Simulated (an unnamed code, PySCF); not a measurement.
The group X on allyl-X is varied. Gas-phase values, no solvent. One relaxed conformer stands for each flexible species; it need not be the lowest. Strings in code marks are SMILES.

Quantity: vertical ionisation energy (energy after one electron is removed minus that of the parent at the parent's geometry), in eV.

Level 1: frozen-core CCSD(T)/cc-pVTZ // B3LYP-D3(BJ)/def2-TZVP (unnamed code)
Level 2: frozen-core MP2/cc-pVTZ // B3LYP-D3(BJ)/def2-TZVP (unnamed code)
Level 3: PBE/6-31G* // B3LYP-D3(BJ)/def2-TZVP (PySCF)
Level 4: minus the HOMO energy of SVWN5/6-31G* // B3LYP-D3(BJ)/def2-TZVP (PySCF)

```json
[
 {"species": "`BCC=C`", "level 1": "…", "level 2": "…", "level 3": "9.17", "level 4": "5.91"},
 {"species": "`C=CCN`", "level 1": "9.36", "level 2": "9.64", "level 3": "8.60", "level 4": "5.06"},
 {"species": "`C=CC[SiH3]` (C–C–C–Si torsion 106°)", "level 1": "9.51", "level 2": "…", "level 3": "9.00", "level 4": "…"},
 {"species": "`C=CCS` (C–C–C–S torsion -117°, C–C–S–H torsion 57°)", "level 1": "9.22", "level 2": "9.33", "level 3": "…", "level 4": "5.54"},
 {"species": "`C=CC[SeH]` (C–C–C–Se torsion -115°, C–C–Se–H torsion 57°)", "level 1": "8.82", "level 2": "8.89", "level 3": "…", "level 4": "5.33"},
 {"species": "`C=CC`", "level 1": "9.97", "level 2": "10.05", "level 3": "9.57", "level 4": "6.00"}
]
```

### Question
Complete the blanks.

### Answer

- `BCC=C`, level 1: 9.70
- `BCC=C`, level 2: 9.82
- `C=CC[SiH3]` (C–C–C–Si torsion 106°), level 2: 9.67
- `C=CC[SiH3]` (C–C–C–Si torsion 106°), level 4: 5.91
- `C=CCS` (C–C–C–S torsion -117°, C–C–S–H torsion 57°), level 3: 8.71
- `C=CC[SeH]` (C–C–C–Se torsion -115°, C–C–Se–H torsion 57°), level 3: 8.40
